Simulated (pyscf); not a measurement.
`[NH2][SiH]([Cl])[Cl]` → `[Cl][Si][Cl]` [singlet] + `[NH3]`, a 1,1-elimination (singlet surface; N–Si, H–Si broken, H–N formed). Optimised with ωB97X-D3(BJ)/def2-SVP in PySCF. MP2 and CC: frozen core, UHF for open shells. ΔMP2 is the change of the MP2 total energy from the triple- to the quadruple-zeta basis. Energies in kJ/mol from the reactant's lowest minimum found.

Small-basis levels: PySCF, no dispersion term, spherical d functions. AM1 to PM7: differences of heats of formation from MOPAC. GFN2-xTB: tblite. Cost: rough CPU time at the saddle relative to B3LYP/6-31G*, from one job on a shared machine.

```tsv
level	barrier	reaction energy	cost
HF/STO-3G	415.3	+204.5	0.05
HF/3-21G	328.0	+200.2	0.07
MP2/6-31G*	317.3	+219.2	0.1
BP86/6-31G*	255.9	+184.0	1
PBE/6-31G*	254.1	+191.8	1
B3LYP/3-21G	242.9	+195.9	0.7
B3LYP/6-31G*	289.5	+190.5	1
PBE/def2-SVP	249.1	+191.3	1
GFN2-xTB	282.6	+220.5	–
AM1	284.6	+245.1	–
PM3	201.4	+181.0	–
PM6	275.5	+277.1	–
CCSD(T)/def2-TZVPP + ΔMP2(QZVPP)	307.9	+210.2	–
```

Against the last row the barrier runs from -106.5 (PM3) to +107.3 kJ/mol (HF/STO-3G); MP2/6-31G* happens to lie closest here (9.3 kJ/mol apart). At PM6 this geometry lies under one side, so the entry may be no barrier of that level: it is a single point on another level's saddle. CCSD(T)/def2-TZVPP + ΔMP2(QZVPP) has limits of its own. On the product side the descent ends in an adduct with a N–Si contact, 108.9 kJ/mol under the separated species and 199.9 kJ/mol under the saddle at ωB97X-D3(BJ)/def2-TZVP. What is counted as broken (N–Si) persists as a longer contact in the product adduct; parting that adduct is a step of its own. At ωB97X-D3(BJ) the barrier from the zero used here is 318.2 kJ/mol. One saddle was located; it need not be the lowest between these sides. The CCSD(T) − MP2 part came from the unnamed code, without density fitting, on the same reference.
